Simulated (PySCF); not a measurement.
Gas-phase reaction: Al(OH)₃ + 2 Al + 6 CH₃ → 3 Al(CH₃)₂OH

Method: PySCF energies plus ideal-gas RRHO corrections (1 bar). † marks an energy on the PBE0/def2-TZVP geometry and frequencies; other levels use their own. MP2 and CCSD(T) freeze the core. 6-31G* has spherical d functions here. Open shells (unrestricted): Al (multiplicity 2, electronic degeneracy 6), CH₃ (multiplicity 2); the rest are closed-shell singlets. Spin-orbit splitting is ignored; it lowers the true energy and changes the entropy of Al. B3LYP is the form with VWN-RPA correlation. Methyl groups turn as free rotors in Al(CH₃)₂OH. Al(OH)₃, Al(CH₃)₂OH: computed as isolated molecules; such fragments, hydroxides, amides, oligomers or adducts are transient or little studied in the gas. MP2 isn't extrapolated to the basis-set limit; its ΔH°(298 K) is -1668.7 kJ in def2-SVP and -1722.8 kJ in def2-TZVPP. CCSD(T) isn't extrapolated to the basis-set limit. The harmonic model lacks anharmonicity and excited electronic states, which grow with temperature; levels with a mode under 35 cm⁻¹ are left out.

| level | ΔE electronic, kJ | ΔH°(298 K), kJ | ΔS°(298 K), J/K | ΔG°(1400 K), kJ |
|---|---|---|---|---|
| B3LYP/6-31G* | -1642 | -1583 | -774 | -483 |
| CCSD(T)/def2-SVP† | -1642 | -1587 | -766 | -504 |
| HF/6-31G* | -1178 | -1110 | -792 | 25 |
| HF/def2-TZVP† | -1165 | -1110 | -766 | -28 |
| MP2/def2-TZVPP† | -1778 | -1723 | -766 | -640 |
| PBE/def2-SVP | -1773 | -1718 | -770 | -631 |
| PBE0/def2-QZVP† | -1699 | -1644 | -766 | -562 |
| r2SCAN/def2-TZVP† | -1666 | -1611 | -766 | -528 |
| LDA/def2-TZVP† | -2040 | -1985 | -766 | -903 |
| ωB97M-V/def2-TZVP† | -1770 | -1715 | -766 | -632 |
ΔH° is lowest at LDA/def2-TZVP† and highest at HF/6-31G*. No reference value is set beside these.
